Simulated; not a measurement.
The input, for the program:

```yaml
crystal:
  periodic: [false, false, false]
  atoms:
    - {symbol: Br, position_ang: [0.000000, 0.000000, -1.339000]}
    - {symbol: H, position_ang: [0.000000, 0.000000, 0.238000]}
    - {symbol: H, position_ang: [0.000000, 0.000000, 1.101000]}
basis:
  gaussian: {orbitals: def2-mTZVP}
magnetization: {spin_polarized: true, initial_magnetization: 1}
correlation: {method: ccsdt, electrons: outside_noble_gas}
scf: {lower_state_search: off}
output: {forces: true}
```

```sh
$ dft run in.yaml --threads 1 --pin off --events-out ev --progress --plain --max-ram 2393MiB
```

The program prints:

```
these checks for a lower state are left out or cut short: starts, cluster_reference, orbital_swaps, neighbouring_geometries, increment
594 factors; integrals over basis functions are off by at most 2.0e-7 eV
mean field evaluation 1: about -70027.2735 eV, gradient 7.4e0 eV
mean field evaluation 2: about -70027.3263 eV, gradient 7.5e0 eV
mean field evaluation 4: about -70027.9623 eV, gradient 1.5e0 eV
mean field evaluation 8: about -70027.9905 eV, gradient 6.4e-4 eV
mean field -70027.99051773 eV, -2573.4811848498 hartree, gradient 9.1e-6 eV, S^2 0.786774; 0 other end points of the search recorded, 0 dependent functions left out
14 core orbitals not correlated: weight in the atoms' cores, before any rotation towards them, 1.000 or more for the frozen orbitals, at most 0.000 for the correlated occupied ones
reference -70027.99051773 eV, -2573.4811848498 hartree; 5, 4 occupied and 23, 24 virtual orbitals, 594 factors
second order -3.63542353 eV of doubles, -0.00000000 eV of singles
cycle   1  -4.02835362 eV  change   -3.9e-1 eV  update   5.2e-2
cycle   2  -4.26136778 eV  change   -2.3e-1 eV  update   2.3e-2
cycle   3  -4.29287651 eV  change   -3.2e-2 eV  update   8.9e-3
cycle   4  -4.28940282 eV  change    3.5e-3 eV  update   3.5e-3
cycle   5  -4.29153517 eV  change   -2.1e-3 eV  update   9.0e-4
cycle   6  -4.29162732 eV  change   -9.2e-5 eV  update   3.0e-4
cycle   7  -4.29160971 eV  change    1.8e-5 eV  update   9.9e-5
cycle   8  -4.29167836 eV  change   -6.9e-5 eV  update   3.3e-5
cycle   9  -4.29167294 eV  change    5.4e-6 eV  update   1.4e-5
cycle  10  -4.29166868 eV  change    4.3e-6 eV  update   6.0e-6
cycle  11  -4.29167326 eV  change   -4.6e-6 eV  update   2.6e-6
cycle  12  -4.29167470 eV  change   -1.4e-6 eV  update   1.1e-6
cycle  13  -4.29167558 eV  change   -8.8e-7 eV  update   3.7e-7
the calculation of the forces begins
Total energy: -70032.28219331 eV, -2573.6389010183 hartree
Atom 0 at     0.000000     0.000000    -1.339000 Å, force    -0.000000    -0.000000    -2.155803 eV/Å
Atom 1 at     0.000000     0.000000     0.238000 Å, force     0.000000     0.000000     1.773519 eV/Å
Atom 2 at     0.000000     0.000000     1.101000 Å, force    -0.000000    -0.000000     0.382284 eV/Å
Dipole moment:    -0.000000    -0.000000     0.243248 e Å
Checks for a lower state left out: starts, cluster_reference, orbital_swaps, neighbouring_geometries, increment
```

Forces (eV/Å):
```
Br   0.000  0.000 -2.156
H    0.000  0.000  1.774
H    0.000  0.000  0.382
```

Ran on 1 thread of AMD EPYC 7R43, shared host: 15 s wall, 0.36 GiB peak host memory.
